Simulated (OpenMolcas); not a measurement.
**doublet BH2F+, step by step**

Wanted: a series of 8 runs (ROHF/cc-pVTZ, CASSCF(11,10)/cc-pVTZ, CASPT2(11,10)/cc-pVTZ, CASPT2[IPEA 0](11,10)/cc-pVTZ, SC-NEVPT2(11,10)/cc-pVTZ, PC-NEVPT2(11,10)/cc-pVTZ, MC-PDFT[tPBE](11,10)/cc-pVTZ, MC-PDFT[ftPBE](11,10)/cc-pVTZ) of doublet BH2F+. 

The results are computed with OpenMolcas 26.06.

## Step 1: The molecule

BH2F+: 4 atoms, total charge +1, spin state doublet. As SMILES of the parent species, `BF`. Geometry: relaxed at PBE0-D4/def2-TZVP. That shape belongs to the parent species and isn't relaxed for this state.

Bond lengths: B1–F2 1.317 Å, B1–H3 1.197 Å, B1–H4 1.198 Å. Angles: F2–B1–H3 117.8°, F2–B1–H4 117.8°, H3–B1–H4 124.4°.

## Step 2: A single-point energy at ROHF/cc-pVTZ (run 1)

mol.xyz reads:

```xyz
4

B     -0.027300    -0.004000    -0.030800
F      1.061200    -0.296700     0.649900
H     -1.012500    -0.649100     0.186200
H      0.034200     0.889600    -0.825600
```

step1.input reads:

```
* BFH2 Hartree-Fock

&GATEWAY
 BasLib
 $CurrDir
 Coord
 mol.xyz
 Basis
 cc-pVTZ
 Group
 NoSym

&SEWARD

&SCF
 UHF
 Charge
 1
 Spin
 2
 PrOrbitals
 1 1

&RASSCF
 FileOrb
 $Project.UnaOrb
 Spin
 2
 Nactel
 1 0 0
 Inactive
 7
 Ras2
 1
 OutOrbitals
 Canonical
 OrbListing
 NoCore
```

The basis set cc-pVTZ is read from a file made from the Basis Set Exchange's data (not shown).

Command:

```
$ export MOLCAS_MEM=1860
$ pymolcas step1.input > step1.log
```

The log of the run, shortened:

```text
--- Start Module: gateway ---
[...]
--- Stop Module: gateway /rc=_RC_ALL_IS_WELL_ ---
[...]
      Basis functions           88
[...]
--- Start Module: scf ---
[...]
       Convergence after  19 Iterations
[...]
::    Total SCF energy                               -124.9212032671
[...]
      Total spin, S                                     0.5156475917
[...]
--- Stop Module: scf /rc=_RC_ALL_IS_WELL_ ---
[...]
--- Start Module: rasscf ---
[...]
      Number of active orbitals                  1
[...]
      Spin quantum number                      0.5
[...]
      Active orbitals                            1
[...]
      Number of CSFs                             1
[...]
      Number of root(s) required                 1
[...]
      Convergence after 10 iterations
[...]
      printout of CI-coefficients larger than  0.05 for root  1
      energy=    -124.911118
      conf/sym  1     Coeff  Weight
             1  u   1.00000 1.00000
      Natural orbitals and occupation numbers for root  1
      sym 1:   1.000000
      ************************************************************************************************************************
      *                                                    Final results                                                     *
[...]
::    RASSCF root number  1 Total energy:   -124.91111778
[...]
      Total electronic charge=   15.000000
      Total            charge=    1.000000
[...]
      Dipole Moment (debye):
      Origin of the operator (angstrom)=    0.5894   -0.1698    0.3549
                   X= -4.3061E+00               Y=  1.1591E+00               Z= -2.6939E+00           Total=  5.2099E+00
      Center of Charge (angstrom)
[...]
--- Stop Module: rasscf /rc=_RC_ALL_IS_WELL_ ---
[...]
```

Run time: 9.6 s. Hardware: 1 thread of Intel Xeon 6975P-C (Granite Rapids), shared host; peak memory 0.48 GiB.

## Step 3: A single-point energy at CASSCF(11,10)/cc-pVTZ (run 2)

mol.xyz is that of step 2.

step2.input reads:

```
&GATEWAY
BasLib
$CurrDir
Coord
mol.xyz
Basis
cc-pVTZ
Group
NoSym
&SEWARD
&RASSCF
FileOrb
$CurrDir/step1.RasOrb
Spin
2
Nactel
11 0 0
Inactive
2
Ras2
10
OrbListing
NoCore
OrbAppear
Compact
```

The basis set cc-pVTZ is read from a file made from the Basis Set Exchange's data (not shown).

Command:

```
$ export MOLCAS_MEM=1860
$ pymolcas step2.input > step2.log
```

The log of the run, shortened:

```text
--- Start Module: gateway ---
[...]
--- Stop Module: gateway /rc=_RC_ALL_IS_WELL_ ---
--- Start Module: seward ---
[...]
      Basis functions           88
--- Stop Module: seward /rc=_RC_ALL_IS_WELL_ ---
[...]
--- Start Module: rasscf ---
[...]
      Number of active orbitals                 10
[...]
      Spin quantum number                      0.5
[...]
      Active orbitals                           10
[...]
      Number of CSFs                         27720
[...]
      Number of root(s) required                 1
[...]
 ###    WARNING: Large orbital rotation.                                     ###
 ###############################################################################
      Molecular orbital  10 of symmetry 1 MO space 2  weight is    0.230603
[...]
 ###    WARNING: Large orbital rotation.                                     ###
 ###############################################################################
      Molecular orbital  11 of symmetry 1 MO space 2  weight is    0.223722
[...]
      Convergence after 14 iterations
[...]
      printout of CI-coefficients larger than  0.05 for root  1
      energy=    -125.051140
      conf/sym  1111111111     Coeff  Weight
             1  22222u0000   0.97061 0.94208
            10  2222ud0u00   0.09024 0.00814
            12  2222uu0d00   0.05283 0.00279
           137  22220u0200   0.05216 0.00272
           332  22202u2000   0.06277 0.00394
      Natural orbitals and occupation numbers for root  1
      sym 1:   1.999201   1.980206   1.974924   1.975830   1.970189   1.007869   0.024388   0.026973   0.022872   0.017548
      ************************************************************************************************************************
      *                                                    Final results                                                     *
[...]
::    RASSCF root number  1 Total energy:   -125.05114004
[...]
      Total electronic charge=   15.000000
      Total            charge=    1.000000
[...]
      Dipole Moment (debye):
      Origin of the operator (angstrom)=    0.5894   -0.1698    0.3549
                   X= -3.7604E+00               Y=  1.0117E+00               Z= -2.3520E+00           Total=  4.5493E+00
      Center of Charge (angstrom)
[...]
--- Stop Module: rasscf /rc=_RC_ALL_IS_WELL_ ---
[...]
```

Wall time 10 s (1 thread of Intel Xeon 6975P-C (Granite Rapids), shared host); peak memory 0.48 GiB.

Runs 3 to 6 aren't shown in full; the table further down has their settings and results.

## Step 4: A single-point energy at MC-PDFT[tPBE](11,10)/cc-pVTZ (run 7)

mol.xyz is that of step 3.

step7.input reads:

```
&GATEWAY
 BasLib=$CurrDir
 Coord=mol.xyz
 Basis=cc-pVTZ
 Group=NoSym

&SEWARD

&RASSCF
 FileOrb=$CurrDir/step2.RasOrb
 Spin=2
 Nactel=11 0 0
 Inactive=2
 Ras2=10
 OrbListing=NoCore
 OrbAppear=Compact

&MCPDFT
 KSDFT=T:PBE
```

The basis set cc-pVTZ is read from a file made from the Basis Set Exchange's data (not shown).

Command:

```
$ export MOLCAS_MEM=1860
$ pymolcas step7.input > step7.log
```

The log of the run, shortened:

```text
--- Start Module: gateway ---
[...]
--- Stop Module: gateway /rc=_RC_ALL_IS_WELL_ ---
[...]
      Basis functions           88
[...]
--- Start Module: rasscf ---
[...]
      Number of active orbitals                 10
[...]
      Spin quantum number                      0.5
[...]
      Active orbitals                           10
[...]
      Number of CSFs                         27720
[...]
      Number of root(s) required                 1
[...]
      Convergence after  6 iterations
[...]
      printout of CI-coefficients larger than  0.05 for root  1
      energy=    -125.051140
      conf/sym  1111111111     Coeff  Weight
             1  22222u0000   0.97061 0.94208
            10  2222ud0u00   0.09025 0.00815
            12  2222uu0d00   0.05283 0.00279
           137  22220u0200   0.05217 0.00272
           332  22202u2000   0.06277 0.00394
      Natural orbitals and occupation numbers for root  1
      sym 1:   1.999201   1.980206   1.974924   1.975829   1.970187   1.007869   0.024389   0.026974   0.022873   0.017548
      ************************************************************************************************************************
      *                                                    Final results                                                     *
[...]
::    RASSCF root number  1 Total energy:   -125.05114004
[...]
      Total electronic charge=   15.000000
      Total            charge=    1.000000
[...]
      Dipole Moment (debye):
      Origin of the operator (angstrom)=    0.5894   -0.1698    0.3549
                   X= -3.7603E+00               Y=  1.0116E+00               Z= -2.3520E+00           Total=  4.5492E+00
      Center of Charge (angstrom)
[...]
--- Stop Module: rasscf /rc=_RC_ALL_IS_WELL_ ---
[...]
--- Start Module: mcpdft ---
[...]
 ###    WARNING: Deprecation warning: KSDF should be replaced                ###
 ###    with FUNC keyword                                                    ###
 ###############################################################################
[...]
::    MCPDFT root number  1 Total energy:   -125.32983756
--- Stop Module: mcpdft /rc=_RC_ALL_IS_WELL_ ---
[...]
```

Run time: 6.9 s. Hardware: 1 thread of Intel Xeon 6975P-C (Granite Rapids), shared host; peak memory 0.48 GiB.

## Step 5: A single-point energy at MC-PDFT[ftPBE](11,10)/cc-pVTZ (run 8)

mol.xyz is that of step 4.

step8.input reads:

```
* BFH2 MC-PDFT

&GATEWAY
 BasLib=$CurrDir
 Coord=mol.xyz
 Basis=cc-pVTZ
 Group=NoSym

&SEWARD

&RASSCF
 FileOrb=$CurrDir/step2.RasOrb
 Spin=2
 Nactel=11 0 0
 Inactive=2
 Ras2=10
 OrbListing=NoCore
 OrbAppear=Compact

&MCPDFT
 KSDFT=FT:PBE
```

The basis set cc-pVTZ is read from a file made from the Basis Set Exchange's data (not shown).

Command:

```
$ export MOLCAS_MEM=1860
$ pymolcas step8.input > step8.log
```

The log of the run, shortened:

```text
--- Start Module: gateway ---
[...]
--- Stop Module: gateway /rc=_RC_ALL_IS_WELL_ ---
[...]
      Basis functions           88
[...]
--- Start Module: rasscf ---
[...]
      Number of active orbitals                 10
[...]
      Spin quantum number                      0.5
[...]
      Active orbitals                           10
[...]
      Number of CSFs                         27720
[...]
      Number of root(s) required                 1
[...]
      Convergence after  6 iterations
[...]
      printout of CI-coefficients larger than  0.05 for root  1
      energy=    -125.051140
      conf/sym  1111111111     Coeff  Weight
             1  22222u0000   0.97061 0.94208
            10  2222ud0u00   0.09025 0.00815
            12  2222uu0d00   0.05283 0.00279
           137  22220u0200   0.05217 0.00272
           332  22202u2000   0.06277 0.00394
      Natural orbitals and occupation numbers for root  1
      sym 1:   1.999201   1.980206   1.974924   1.975829   1.970187   1.007869   0.024389   0.026974   0.022873   0.017548
      ************************************************************************************************************************
      *                                                    Final results                                                     *
[...]
::    RASSCF root number  1 Total energy:   -125.05114004
[...]
      Total electronic charge=   15.000000
      Total            charge=    1.000000
[...]
      Dipole Moment (debye):
      Origin of the operator (angstrom)=    0.5894   -0.1698    0.3549
                   X= -3.7603E+00               Y=  1.0116E+00               Z= -2.3520E+00           Total=  4.5492E+00
      Center of Charge (angstrom)
[...]
--- Stop Module: rasscf /rc=_RC_ALL_IS_WELL_ ---
[...]
--- Start Module: mcpdft ---
[...]
 ###    WARNING: Deprecation warning: KSDF should be replaced                ###
 ###    with FUNC keyword                                                    ###
 ###############################################################################
[...]
::    MCPDFT root number  1 Total energy:   -125.36757143
--- Stop Module: mcpdft /rc=_RC_ALL_IS_WELL_ ---
[...]
```

It took 6.9 s on 1 thread of Intel Xeon 6975P-C (Granite Rapids), shared host; peak memory 0.48 GiB.

## Step 6: All runs side by side

| run | level | active rule | inactive | energy (Eh) | wall time |
| --- | --- | --- | --- | --- | --- |
| 1 | ROHF/cc-pVTZ | – | – | -124.911118 | 9.6 s |
| 2 | CASSCF(11,10)/cc-pVTZ | full valence | 2 | -125.051140 | 10 s |
| 3 | CASPT2(11,10)/cc-pVTZ | full valence | 2 | -125.260534 | 11 s |
| 4 | CASPT2[IPEA 0](11,10)/cc-pVTZ | full valence | 2 | -125.262557 | 12 s |
| 5 | SC-NEVPT2(11,10)/cc-pVTZ | full valence | 2 | -125.242515 | 14 s |
| 6 | PC-NEVPT2(11,10)/cc-pVTZ | full valence | 2 | -125.247083 | 14 s |
| 7 | MC-PDFT[tPBE](11,10)/cc-pVTZ | full valence | 2 | -125.329838 | 6.9 s |
| 8 | MC-PDFT[ftPBE](11,10)/cc-pVTZ | full valence | 2 | -125.367571 | 6.9 s |

## Step 7: Outcome

| quantity | value |
| --- | --- |
| run 8, MC-PDFT[ftPBE](11,10)/cc-pVTZ: total energy | -125.36757 Eh |

In words: Below the ROHF energy at the same shape and in the same basis (cc-pVTZ): CASSCF(11,10) -140.0 mEh; CASPT2(11,10) -349.4 mEh; CASPT2[IPEA 0](11,10) -351.4 mEh; SC-NEVPT2(11,10) -331.4 mEh; PC-NEVPT2(11,10) -336.0 mEh. All runs together took 85 s, the longest 14 s.
